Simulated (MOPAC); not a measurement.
**C2H8Si (SMILES CC[SiH3]): PM6-DH2(3 orbitals) (COSMO ε = 20, active occupied 1, ci CI, root 1, solvent radius 1.3 angstrom)**

Aim: the energy difference between two shapes of C2H8Si at PM6-DH2(3 orbitals) (COSMO ε = 20, active occupied 1, ci CI, root 1, solvent radius 1.3 angstrom), from 2 runs. 

The results are computed with MOPAC 23.2.5.

8 further runs of the same task are left out: 2 that didn't finish, 6 set aside as unsound or not needed.

## Step 1: Starting point

C2H8Si: 11 atoms, total charge 0, spin state singlet. SMILES: `CC[SiH3]`. The shape is that of a PBE0-D4/def2-TZVP optimisation.

Bond lengths: C1–C2 1.526 Å, C2–Si3 1.876 Å, C1–H4 1.093 Å, C1–H5 1.093 Å, C1–H6 1.093 Å, C2–H7 1.095 Å, C2–H8 1.095 Å, Si3–H9 1.489 Å, Si3–H10 1.489 Å, Si3–H11 1.489 Å. Some angles: C1–C2–Si3 113.4°, C1–C2–H7 110.5°, C1–C2–H8 110.5°, Si3–C2–H7 108.1°, Si3–C2–H8 108.1°, C2–C1–H4 111.6°, C2–C1–H5 111.4°, C2–C1–H6 111.4°, C2–Si3–H9 110.4°, C2–Si3–H10 110.4°.

## Step 2: The excited states at PM6-DH2(3 orbitals) (COSMO ε = 20, active occupied 1, ci CI, root 1, solvent radius 1.3 angstrom)

mol.sdf reads:

```

     RDKit          3D

 11 10  0  0  0  0  0  0  0  0999 V2000
   -0.8235    1.0669   -0.4236 C   0  0  0  0  0  0  0  0  0  0  0  0
   -0.5432   -0.4156   -0.1957 C   0  0  0  0  0  0  0  0  0  0  0  0
    1.1526   -0.7497    0.5346 Si  0  0  0  0  0  4  0  0  0  0  0  0
   -1.8174    1.2277   -0.8490 H   0  0  0  0  0  0  0  0  0  0  0  0
   -0.0971    1.5091   -1.1104 H   0  0  0  0  0  0  0  0  0  0  0  0
   -0.7716    1.6309    0.5114 H   0  0  0  0  0  0  0  0  0  0  0  0
   -0.6236   -0.9699   -1.1370 H   0  0  0  0  0  0  0  0  0  0  0  0
   -1.2937   -0.8488    0.4744 H   0  0  0  0  0  0  0  0  0  0  0  0
    1.2942   -0.0665    1.8505 H   0  0  0  0  0  0  0  0  0  0  0  0
    2.2174   -0.2327   -0.3694 H   0  0  0  0  0  0  0  0  0  0  0  0
    1.3711   -2.2085    0.7348 H   0  0  0  0  0  0  0  0  0  0  0  0
  2  1  1  0
  3  2  1  0
  4  1  1  0
  5  1  1  0
  6  1  1  0
  7  2  1  0
  8  2  1  0
  9  3  1  0
 10  3  1  0
 11  3  1  0
M  END
$$$$
```

job.mop reads:

```
PM6-DH2 C.I.=(3,1) MECI EPS=20 SINGLET SCFCRT=1D-5 RSOLV=1.3 1SCF AUX(PRECISION=6) T=10M THREADS=1


C  -0.82350 1  1.06690 1 -0.42360 1
C  -0.54320 1 -0.41560 1 -0.19570 1
Si  1.15260 1 -0.74970 1  0.53460 1
H  -1.81740 1  1.22770 1 -0.84900 1
H  -0.09710 1  1.50910 1 -1.11040 1
H  -0.77160 1  1.63090 1  0.51140 1
H  -0.62360 1 -0.96990 1 -1.13700 1
H  -1.29370 1 -0.84880 1  0.47440 1
H   1.29420 1 -0.06650 1  1.85050 1
H   2.21740 1 -0.23270 1 -0.36940 1
H   1.37110 1 -2.20850 1  0.73480 1
```

Started as:

```
$ obabel mol.sdf -omop -xk "PM6-DH2 C.I.=(3,1) MECI EPS=20 SINGLET SCFCRT=1D-5 RSOLV=1.3 1SCF AUX(PRECISION=6) T=10M THREADS=1" -O job.mop
$ mopac job.mop
```

job.out:

```text
MOPAC v23.2.5
PM6-DH2 CALCULATION RESULTS
[...]
           Empirical Formula: C2 H8 Si  =    11 atoms
      MOLECULAR POINT GROUP   :   Cs
[...]
          *                 WARNING                   *
          *                                           *
[...]
          *              END OF WARNING               *
          *                                           *
[...]
     SCF FIELD WAS ACHIEVED
[...]
          FINAL HEAT OF FORMATION =        -13.54244 KCAL/MOL =     -56.66158 KJ/MOL
          VAN DER WAALS AREA      =        114.68 SQUARE ANGSTROMS
          DIELECTRIC ENERGY       =         -0.02746 EV
          COSMO AREA              =        114.68 SQUARE ANGSTROMS
          COSMO VOLUME            =        103.66 CUBIC ANGSTROMS
          IONIZATION POTENTIAL    =         10.383885 EV          STATE:   1 SINGLET A'
          HOMO LUMO ENERGIES (EV) =        -10.384  0.539
          NO. OF FILLED LEVELS    =         10
          MOLECULAR WEIGHT        =         60.1707         POINT GROUP:  Cs
[...]
                             CARTESIAN COORDINATES
   1    C       -0.823500000     1.066900000    -0.423600000
   2    C       -0.543200000    -0.415600000    -0.195700000
   3   Si        1.152600000    -0.749700000     0.534600000
   4    H       -1.817400000     1.227700000    -0.849000000
   5    H       -0.097100000     1.509100000    -1.110400000
   6    H       -0.771600000     1.630900000     0.511400000
   7    H       -0.623600000    -0.969900000    -1.137000000
   8    H       -1.293700000    -0.848800000     0.474400000
   9    H        1.294200000    -0.066500000     1.850500000
  10    H        2.217400000    -0.232700000    -0.369400000
  11    H        1.371100000    -2.208500000     0.734800000
           Empirical Formula: C2 H8 Si  =    11 atoms
[...]
              NET ATOMIC CHARGES AND DIPOLE CONTRIBUTIONS
  ATOM NO.   TYPE          CHARGE      No. of ELECS.   s-Pop       p-Pop       d-Pop
    1          C          -0.388075        4.3881     1.06767     3.32040
    2          C          -0.598928        4.5989     1.07844     3.52049
    3         Si           0.214538        3.7855     1.21355     1.98192     0.59000
    4          H           0.141032        0.8590     0.85897
    5          H           0.143889        0.8561     0.85611
    6          H           0.143428        0.8566     0.85657
    7          H           0.181009        0.8190     0.81899
    8          H           0.181559        0.8184     0.81844
    9          H          -0.008012        1.0080     1.00801
   10          H          -0.008484        1.0085     1.00848
   11          H          -0.001955        1.0020     1.00196
 DIPOLE           X         Y         Z       TOTAL
 POINT-CHG.     0.632    -0.118     0.275     0.700
 HYBRID        -1.120     0.161    -0.478     1.228
 SUM           -0.487     0.042    -0.203     0.530
[...]
 * JOB ENDED NORMALLY *
[...]
```

It took 0.04 s on 1 thread of Arm Neoverse N1, shared host.

The roots found:

```
excited state  energy (eV)    label
            1        5.527  singlet
            2        5.594  triplet
            3        6.215  triplet
            4        6.288  singlet
            5       14.278  singlet
            6       14.194  triplet
            7       14.542  singlet
            8       15.696  singlet
```

## Step 3: The distorted shape at the same level

mol.sdf reads:

```

     RDKit          3D

 11 10  0  0  0  0  0  0  0  0999 V2000
   -0.8545    1.0066   -0.4400 C   0  0  0  0  0  0  0  0  0  0  0  0
   -0.5240   -0.4826   -0.3501 C   0  0  0  0  0  0  0  0  0  0  0  0
    1.1396   -0.8337    0.4592 Si  0  0  0  0  0  4  0  0  0  0  0  0
   -1.6483    1.2386   -0.8734 H   0  0  0  0  0  0  0  0  0  0  0  0
    0.0249    1.5540   -1.0300 H   0  0  0  0  0  0  0  0  0  0  0  0
   -0.6135    1.5566    0.4263 H   0  0  0  0  0  0  0  0  0  0  0  0
   -0.5478   -0.9620   -1.1688 H   0  0  0  0  0  0  0  0  0  0  0  0
   -1.2738   -0.8720    0.6740 H   0  0  0  0  0  0  0  0  0  0  0  0
    1.2654   -0.0037    1.8328 H   0  0  0  0  0  0  0  0  0  0  0  0
    2.2211   -0.1581   -0.3348 H   0  0  0  0  0  0  0  0  0  0  0  0
    1.3021   -2.2589    0.7435 H   0  0  0  0  0  0  0  0  0  0  0  0
  2  1  1  0
  3  2  1  0
  4  1  1  0
  5  1  1  0
  6  1  1  0
  7  2  1  0
  8  2  1  0
  9  3  1  0
 10  3  1  0
 11  3  1  0
M  END
$$$$
```

c2h8si.mop reads:

```
C.I.=(3,1) SCFCRT=1D-5 EPS=20 RSOLV=1.3 MECI 1SCF PM6-DH2 AUX(PRECISION=6) THREADS=1


C  -0.85450 1  1.00660 1 -0.44000 1
C  -0.52400 1 -0.48260 1 -0.35010 1
Si  1.13960 1 -0.83370 1  0.45920 1
H  -1.64830 1  1.23860 1 -0.87340 1
H   0.02490 1  1.55400 1 -1.03000 1
H  -0.61350 1  1.55660 1  0.42630 1
H  -0.54780 1 -0.96200 1 -1.16880 1
H  -1.27380 1 -0.87200 1  0.67400 1
H   1.26540 1 -0.00370 1  1.83280 1
H   2.22110 1 -0.15810 1 -0.33480 1
H   1.30210 1 -2.25890 1  0.74350 1
```

Started as:

```
$ obabel mol.sdf -omop -xk "C.I.=(3,1) SCFCRT=1D-5 EPS=20 RSOLV=1.3 MECI 1SCF PM6-DH2 AUX(PRECISION=6) THREADS=1" -O c2h8si.mop
$ mopac c2h8si.mop
```

c2h8si.out, cut to the lines that bear on the results:

```text
MOPAC v23.2.5
PM6-DH2 CALCULATION RESULTS
[...]
           Empirical Formula: C2 H8 Si  =    11 atoms
      MOLECULAR POINT GROUP   :   C1
[...]
          *                 WARNING                   *
          *                                           *
[...]
     SCF FIELD WAS ACHIEVED
[...]
          FINAL HEAT OF FORMATION =         25.97873 KCAL/MOL =     108.69503 KJ/MOL
          VAN DER WAALS AREA      =        115.28 SQUARE ANGSTROMS
          DIELECTRIC ENERGY       =         -0.06385 EV
          COSMO AREA              =        115.28 SQUARE ANGSTROMS
          COSMO VOLUME            =        105.07 CUBIC ANGSTROMS
          IONIZATION POTENTIAL    =         10.043909 EV          STATE:   1 SINGLET A
          HOMO LUMO ENERGIES (EV) =        -10.044  0.509
          NO. OF FILLED LEVELS    =         10
          MOLECULAR WEIGHT        =         60.1707         POINT GROUP:  C1
[...]
                             CARTESIAN COORDINATES
   1    C       -0.854500000     1.006600000    -0.440000000
   2    C       -0.524000000    -0.482600000    -0.350100000
   3   Si        1.139600000    -0.833700000     0.459200000
   4    H       -1.648300000     1.238600000    -0.873400000
[...]
              NET ATOMIC CHARGES AND DIPOLE CONTRIBUTIONS
  ATOM NO.   TYPE          CHARGE      No. of ELECS.   s-Pop       p-Pop       d-Pop
    1          C          -0.409373        4.4094     1.04717     3.36221
    2          C          -0.595347        4.5953     1.07636     3.51899
    3         Si           0.194995        3.8050     1.22645     1.99911     0.57944
    4          H           0.129747        0.8703     0.87025
    5          H           0.160264        0.8397     0.83974
    6          H           0.149925        0.8501     0.85007
    7          H           0.159159        0.8408     0.84084
    8          H           0.224452        0.7755     0.77555
    9          H          -0.000427        1.0004     1.00043
   10          H          -0.010902        1.0109     1.01090
   11          H          -0.002494        1.0025     1.00249
 DIPOLE           X         Y         Z       TOTAL
 POINT-CHG.     0.870     0.069     1.104     1.407
 HYBRID        -0.827    -0.084    -0.679     1.074
 SUM            0.042    -0.015     0.425     0.427
[...]
 * JOB ENDED NORMALLY *
[...]
```

Run time: 0.04 s. Hardware: 1 thread of Arm Neoverse N1, shared host.

The roots found:

```csv
excited state,energy (eV),label
1,5.152,singlet
2,5.184,triplet
3,5.776,triplet
4,5.856,singlet
5,13.428,singlet
6,13.458,triplet
7,13.913,singlet
8,15.008,singlet
```

## Step 4: What came out

At PM6-DH2(3 orbitals) (COSMO ε = 20, active occupied 1, ci CI, root 1, solvent radius 1.3 angstrom):

| quantity | value |
| --- | --- |
| first shape: dipole moment | 0.53 D |
| first shape: HOMO energy | -10.38 eV |
| first shape: LUMO energy | 0.54 eV |
| first shape: HOMO–LUMO gap | 10.92 eV |
| first shape: heat of formation | -13.5 kcal/mol |
| first shape: lowest excitation energy within this active space | 5.53 eV |
| distorted shape: dipole moment | 0.43 D |
| distorted shape: HOMO energy | -10.04 eV |
| distorted shape: LUMO energy | 0.51 eV |
| distorted shape: HOMO–LUMO gap | 10.55 eV |
| distorted shape: heat of formation | 26.0 kcal/mol |
| distorted shape: lowest excitation energy within this active space | 5.15 eV |
| energy change with the atoms displaced | 1.714 eV |

With the atoms displaced the energy rises by 1.71 eV (40 kcal/mol). The first shape isn't relaxed at this level, so the change isn't measured from a minimum.
